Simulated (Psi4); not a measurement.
# PBE0/cc-pVTZ-DK (sfX2C, sweep point 2) run of P2H4 (SMILES PP)

What is the vertical ionisation energy of P2H4 at PBE0/cc-pVTZ-DK (sfX2C, sweep point 2)? 

The results are computed with Psi4 1.11.

### 1 The molecule

P2H4 has 6 atoms, charge 0, and is taken as a singlet. As SMILES, `PP`. Geometry: relaxed at PBE0-D4/def2-TZVP. This is one conformer, not always the lowest.

Bond lengths: P1–P2 2.227 Å, P1–H3 1.422 Å, P1–H4 1.422 Å, P2–H5 1.422 Å, P2–H6 1.422 Å. Angles: P1–P2–H5 93.6°, P1–P2–H6 93.6°, P2–P1–H3 93.6°, P2–P1–H4 93.6°, H5–P2–H6 92.0°, H3–P1–H4 92.0°.

### 2 A single-point energy at PBE0/cc-pVTZ-DK (sfX2C, sweep point 2)

Contents of job.py:

```python
import psi4

psi4.set_memory(1600000000)
psi4.set_num_threads(1)
psi4.set_output_file('run.log', False)

molecule = psi4.geometry("""
0 1
P      0.68993901    -1.98194476    -0.15552446
P     -0.69012798     1.98251168     0.14758761
H     -0.93919388    -2.87540727     1.78579119
H     -1.08111232    -2.63219952    -2.06906113
H      0.95015430     2.88107645    -1.78182276
H      1.07034088     2.62596342     2.07302956
units bohr
symmetry c1
""")

psi4.set_options({
    'basis': 'cc-pVTZ-DK',
    'puream': True,
    'scf_type': 'pk',
    'dft_radial_points': 99,
    'dft_spherical_points': 590,
    'relativistic': 'x2c',
})

result, w = psi4.energy('PBE0', return_wfn=True)
print('E =', round(result, 9))
```

On the command line:

```
python job.py
```

run.log (excerpt; [...] marks lines left out):

```text
[...]
  Running in c1 symmetry.
[...]
  Nuclear repulsion =   88.619053925091251
[...]
  Multiplicity = 1
[...]
  Nalpha       = 17
  Nbeta        = 17
[...]
    Number of basis functions: 124
[...]
    WARNING: The X2C and Dirac Hamiltonians have substatially different eigenvalues!
             This is probably caused by the recontraction of the basis set.
[...]
   @RKS iter   1:  -686.44198890307348   -2.61952e-01   3.15777e-03 DIIS/ADIIS
[...]
   @RKS iter   6:  -686.50652493854500   -4.91072e-07   8.97287e-07 DIIS
[...]
    Orbital Energies [Eh]
    ---------------------
    Doubly Occupied:
       1A    -77.446043     2A    -77.446036     3A     -6.652772
       4A     -6.652702     5A     -4.753856     6A     -4.753597
       7A     -4.753557     8A     -4.753529     9A     -4.749953
      10A     -4.749906    11A     -0.706842    12A     -0.605057
      13A     -0.424410    14A     -0.375752    15A     -0.353404
      16A     -0.339982    17A     -0.253163
[...]
  @RKS Final Energy:  -686.50652493854500
   => Energetics <=
    Nuclear Repulsion Energy =             88.6190539250912508
    One-Electron Energy =               -1125.1117371171849300
    Two-Electron Energy =                 386.1420220106645047
    DFT Exchange-Correlation Energy =     -36.1558637571157888
    Empirical Dispersion Energy =           0.0000000000000000
    VV10 Nonlocal Energy =                  0.0000000000000000
    Total Energy =                       -686.5065249385448851
[...]
 Multipole Moments:
 ------------------------------------------------------------------------------------
     Multipole            Electronic (a.u.)      Nuclear  (a.u.)        Total (a.u.)
 ------------------------------------------------------------------------------------
 L = 1.  Multiply by 2.5417464519 to convert [e a0] to [Debye]
 Dipole X            :         -0.0001989            0.0002725            0.0000736
 Dipole Y            :          0.0007554           -0.0008175           -0.0000621
 Dipole Z            :         -0.0100685            0.0114446            0.0013761
 Magnitude           :                                                    0.0013794
[...]
```

Standard output:

```text
E = -686.506524939
```

Run time: 15 s. Hardware: 1 thread of AMD EPYC 9R45 (Zen 5), shared host; peak memory 0.98 GiB.

### 3 The doublet cation, same level

Contents of run.py:

```python
import psi4

psi4.set_memory(1600000000)
psi4.set_num_threads(1)
psi4.core.set_output_file('run.log', False)

mol = psi4.geometry("""
1 2
P      0.68993901    -1.98194476    -0.15552446
P     -0.69012798     1.98251168     0.14758761
H     -0.93919388    -2.87540727     1.78579119
H     -1.08111232    -2.63219952    -2.06906113
H      0.95015430     2.88107645    -1.78182276
H      1.07034088     2.62596342     2.07302956
units au
symmetry c1
""")

psi4.set_options({
    'basis': 'cc-pVTZ-DK',
    'reference': 'uks',
    'puream': True,
    'scf_type': 'pk',
    'dft_radial_points': 99,
    'dft_spherical_points': 590,
    'maxiter': 150,
    'relativistic': 'x2c',
})

e_tot, wfn = psi4.energy("pbe0", return_wfn=True)
print(f'total energy {e_tot:.8f} hartree = {e_tot * 27.211386:.5f} eV')
```

On the command line:

```
python run.py
```

run.log (excerpt; [...] marks lines left out):

```text
[...]
  Running in c1 symmetry.
[...]
  Nuclear repulsion =   88.619053925091251
[...]
  Multiplicity = 2
[...]
  Nalpha       = 17
  Nbeta        = 16
[...]
    Number of basis functions: 124
[...]
    WARNING: The X2C and Dirac Hamiltonians have substatially different eigenvalues!
             This is probably caused by the recontraction of the basis set.
[...]
   @UKS iter   1:  -686.14934690537132    3.06902e-02   2.28309e-03 DIIS/ADIIS
[...]
   @UKS iter   8:  -686.17458135102402   -1.49140e-07   7.62589e-07 DIIS
[...]
   @S^2 Observed:                7.660958999E-01
[...]
    Orbital Energies [Eh]
    ---------------------
    Alpha Occupied:
       1A    -77.721150     2A    -77.721103     3A     -6.924961
       4A     -6.924880     5A     -5.029621     6A     -5.029365
       7A     -5.023708     8A     -5.023659     9A     -5.022938
      10A     -5.022874    11A     -0.958707    12A     -0.856969
      13A     -0.659569    14A     -0.610057    15A     -0.601240
      16A     -0.595278    17A     -0.529216
    Alpha Virtual:
      18A     -0.245755    19A     -0.204952    20A     -0.192886
      21A     -0.188188    22A     -0.130040    23A     -0.037310
      24A     -0.032101    25A     -0.027137    26A     -0.021341
[...]
  @UKS Final Energy:  -686.17458135102402
   => Energetics <=
    Nuclear Repulsion Energy =             88.6190539250912508
    One-Electron Energy =               -1116.2963452030171538
    Two-Electron Energy =                 377.4308184550267242
    DFT Exchange-Correlation Energy =     -35.9281085281250014
    Empirical Dispersion Energy =           0.0000000000000000
    VV10 Nonlocal Energy =                  0.0000000000000000
    Total Energy =                       -686.1745813510241305
[...]
 Multipole Moments:
 ------------------------------------------------------------------------------------
     Multipole            Electronic (a.u.)      Nuclear  (a.u.)        Total (a.u.)
 ------------------------------------------------------------------------------------
 L = 1.  Multiply by 2.5417464519 to convert [e a0] to [Debye]
 Dipole X            :         -0.0000298            0.0002725            0.0002426
 Dipole Y            :          0.0004966           -0.0008175           -0.0003209
 Dipole Z            :         -0.0102381            0.0114446            0.0012065
 Magnitude           :                                                    0.0012718
[...]
```

On the terminal:

```text
total energy -686.17458135 hartree = -18671.76140 eV
```

Wall time 24 s (1 thread of AMD EPYC 9R45 (Zen 5), shared host); peak memory 0.99 GiB.

### 4 Summary of results

Level: PBE0/cc-pVTZ-DK (sfX2C, sweep point 2).

| quantity | value |
| --- | --- |
| singlet P2H4: total energy | -686.50652 Eh |
| singlet P2H4: dipole moment | 0.00 D |
| singlet P2H4: HOMO energy | -6.89 eV |
| singlet P2H4: LUMO energy | -0.13 eV |
| singlet P2H4: HOMO–LUMO gap | 6.76 eV |
| doublet cation: total energy | -686.17458 Eh |
| doublet cation: HOMO energy (highest over α and β) | -14.40 eV |
| doublet cation: LUMO energy (lowest over α and β) | -11.13 eV |
| doublet cation: ⟨S²⟩ | 0.766 |
| vertical ionisation energy (to the doublet cation) | 9.033 eV |

In words: Removing an electron at fixed nuclei costs 9.03 eV (872 kJ/mol). The negative HOMO energy of the first species, 6.89 eV, lies 2.14 eV below that difference.
